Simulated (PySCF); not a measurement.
**One shape, several levels: CHP (methylidynephosphane)**

Wanted: a comparison of 4 runs (PBE0/STO-6G, UMP2/STO-6G, BCCD(T)/STO-6G, FCI/STO-6G) of CHP (methylidynephosphane). 

The results are computed with PySCF 2.14.0.

12 further runs of the same task are left out: 1 that didn't finish, 11 set aside as unsound or not needed.

**1. Starting point**

CHP has 3 atoms, charge 0, and is taken as a singlet. As SMILES, `C#P`. The C1–H3 distance was set to 2.956 Å, away from the relaxed value. At this shape a bond of the SMILES string is far longer than usual.

Bond lengths: C1–P2 1.547 Å.

**2. A single-point energy at PBE0/STO-6G (run 1)**

job.py reads:

```python
from pyscf import gto, dft

mol = gto.Mole()
mol.atom = '''
C        1.437967      -0.647574       0.727970
P        2.724287      -1.220094       1.368620
H       -1.012120       0.452840      -0.507770
'''
mol.max_memory = 1860
mol.charge = 0
mol.basis = 'sto-6g'
mol.verbose = 4
mol.build()

calc0 = dft.RKS(mol)
calc0.xc = 'pbe0'
calc0.grids.level = 5
calc0.conv_tol = 1e-10
calc0.kernel()
if not calc0.converged:
    calc0 = calc0.newton().run(calc0.mo_coeff, calc0.mo_occ)

e_tot = calc0.e_tot
print(f'total energy: {e_tot:.8f} hartree')
```

Run with:

```bash
OMP_NUM_THREADS=1 python job.py
```

The program printed:

```text
PySCF version 2.14.0

[... 86 lines left out ...]
converged SCF energy = -378.170429303621
total energy: -378.17042930 hartree
```

It took 3.6 s on 1 thread of Arm Neoverse V1, shared host; peak memory 0.17 GiB.

**3. The energy at UMP2/STO-6G (run 2)**

run.py reads:

```python
from pyscf import gto, mp

mol = gto.M(
    atom='''
C    1.437967  -0.647574   0.727970
P    2.724287  -1.220094   1.368620
H   -1.012120   0.452840  -0.507770
''',
    basis='sto-6g',
    verbose=4,
    charge=0,
    spin=0,
    max_memory=1860,
)

myscf = mol.UHF()
myscf.conv_tol = 1e-10
myscf.kernel()
if not myscf.converged:
    myscf = myscf.newton().run(myscf.mo_coeff, myscf.mo_occ)
for _ in range(3):
    mo, _, stable, _ = myscf.stability(return_status=True)
    if stable:
        break
    myscf.kernel(myscf.make_rdm1(mo, myscf.mo_occ))

pt = mp.MP2(myscf, frozen=6).run()
energy = pt.e_tot
print('E = %.10f Eh' % energy)
```

Run with:

```bash
OMP_NUM_THREADS=1 python run.py
```

The program printed:

```text
PySCF version 2.14.0

[... 131 lines left out ...]
converged SCF energy = -377.383041037053  <S^2> = 1.1894475e-08  2S+1 = 1
[... 92 lines left out ...]
converged SCF energy = -377.589801357604  <S^2> = 1.1240306  2S+1 = 2.344381
[... 60 lines left out ...]
converged SCF energy = -377.649670490866  <S^2> = 2.0705755  2S+1 = 3.046687
[... 3 lines left out ...]
******** <class 'pyscf.mp.ump2.UMP2'> ********
nocc = (np.int64(5), np.int64(5)), nmo = (9, 9)
frozen orbitals 6
E(UMP2) = -377.699199570879  E_corr = -0.0495290800135258
E(SCS-UMP2) = -377.697627774742  E_corr = -0.0479572838756657
E_corr(same-spin) = -0.0132433986237292
E_corr(oppo-spin) = -0.0362856813897967
E = -377.6991995709 Eh
```

Run time: 1.2 s. Hardware: 1 thread of Arm Neoverse V1, shared host; peak memory 0.11 GiB.

Run 3 isn't shown in full; the table further down has it.

**4. A single-point energy at FCI/STO-6G (run 4)**

start.xyz reads:

```xyz
3
CHP
C      1.437967    -0.647574     0.727970
P      2.724287    -1.220094     1.368620
H     -1.012120     0.452840    -0.507770
```

input.py reads:

```python
from pyscf import gto, scf, mcscf
from pyscf import fci

mol = gto.M(
    atom='start.xyz',
    basis='sto-6g',
    verbose=3,
    max_memory=1860,
    charge=0,
)

hf = scf.RHF(mol)
hf.conv_tol = 1e-10
hf.kernel()
if not hf.converged:
    hf = hf.newton().run(hf.mo_coeff, hf.mo_occ)

cas = mcscf.CASCI(hf, hf.mo_coeff.shape[-1] - 6, (mol.nelec[0] - 6, mol.nelec[1] - 6))  # full CI above the frozen core
cas.fcisolver = fci.direct_spin0.FCI(mol)  # even spin states alone
cas.kernel()
print('<S^2> = %.4f' % cas.fcisolver.spin_square(cas.ci, cas.ncas, cas.nelecas)[0])
etot = cas.e_tot
print('E(%s) = %.9f' % ('FCI', etot))
```

Run with:

```bash
OMP_NUM_THREADS=1 python input.py
```

The program printed:

```text
converged SCF energy = -377.383041037883
CASCI E = -377.763759203124  E(CI) = -20.2326845264360  S^2 = 0.0000000
<S^2> = 0.0000
E(FCI) = -377.763759203
```

Wall time 1.2 s (1 thread of Arm Neoverse V1, shared host); peak memory 0.12 GiB.

**5. All runs side by side**

| run | level | integration grid | frozen core orbitals | energy (Eh) | dipole moment (D) of the reference | HOMO energy (eV) | LUMO energy (eV) | wall time |
| --- | --- | --- | --- | --- | --- | --- | --- | --- |
| 1 | PBE0/STO-6G | 5 | – | -378.170429 | 0.41 | -4.41 | -2.31 | 3.6 s |
| 2 | UMP2/STO-6G | – | 6 | -377.699200 | 0.01 | -7.64 | 7.05 | 1.2 s |
| 3 | BCCD(T)/STO-6G | – | 6 | -377.775937 | – | – | – | 1.6 s |
| 4 | FCI/STO-6G | – | 6 | -377.763759 | 0.01 | -5.46 | 0.48 | 1.2 s |

**6. Outcome**

| quantity | value |
| --- | --- |
| run 4: total energy | -377.76376 Eh |
| run 4: dipole moment (Hartree–Fock density) | 0.01 D |
| run 4: HOMO energy (Hartree–Fock orbitals) | -5.46 eV |
| run 4: LUMO energy (Hartree–Fock orbitals) | 0.48 eV |
| run 4: HOMO–LUMO gap (Hartree–Fock orbitals) | 5.95 eV |
| run 4: correlation energy (6 core orbitals frozen) | -380.7 mEh |

Against full CI in this basis: UMP2 +64.6 mEh; BCCD(T) -12.2 mEh. In runs 1, 2, 3, 4 the basis is minimal, so the values are rough. In run 1 a closed-shell determinant meets a far-stretched bond, which it describes badly. Spin contamination of the reference: run 2 ⟨S²⟩ = 2.07. Where it is this large, the reference is a mixture of spin states, and values that rest on it are in doubt. All runs together took 7.6 s, the longest 3.6 s.
